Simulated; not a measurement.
Isomers of C₃H₅ClO, relaxed with PBE0-D4/def2-TZVP; electronic energies, one conformer each and not always the lowest. Functionals use def2-TZVPP; CBS adds triple-zeta CCSD(T) − MP2 to the MP2 limit of def2-TZVPP and def2-QZVPP.

Question: Order them by energy at frozen-core CCSD(T)/CBS, lowest first. (Estimate.)
A. `C/C=C(\O)Cl`
B. `C/C(Cl)=C\O`
C. `C/C(O)=C/Cl`
D. `ClC1CCO1`
E. `C=C(Cl)OC`
F. `CO/C=C/Cl`

Answer: C (0.0 kcal/mol), A (4.7 kcal/mol), B (6.2 kcal/mol), D (16.4 kcal/mol), E (18.0 kcal/mol), F (21.4 kcal/mol).

Question: How do MP2/CBS(def2), B3LYP, HF/CBS(def2), r2SCAN-D4 place them (kcal/mol, against `C/C(O)=C/Cl`)? (An estimate is asked.)

Answer: The calculation gave: 
| isomer | MP2/CBS(def2) | B3LYP | HF/CBS(def2) | r2SCAN-D4 |
| --- | --- | --- | --- | --- |
| `CO/C=C/Cl` | 23.2 | 19.0 | 17.8 | 21.7 |
| `ClC1CCO1` | 16.9 | 18.2 | 16.3 | 17.3 |
| `C/C=C(\O)Cl` | 4.6 | 4.5 | 5.2 | 4.7 |
| `C=C(Cl)OC` | 19.0 | 16.6 | 16.4 | 17.7 |
| `C/C(Cl)=C\O` | 6.3 | 6.4 | 6.9 | 6.9 |

B3LYP here is the variant with VWN-RPA as its local correlation; programs differ in this.

Wall times of runs on species here (10 atoms): PBE0-D4/def2-TZVPP single point (6 runs), 1.6 to 2.5 s each; PBE0-D4/def2-TZVP vibrational analysis (3 runs), 79 s to 2 min each. They ran on 4 threads of various Arm Neoverse and Intel Xeon processors. The hosts were shared, and the program was a development build.
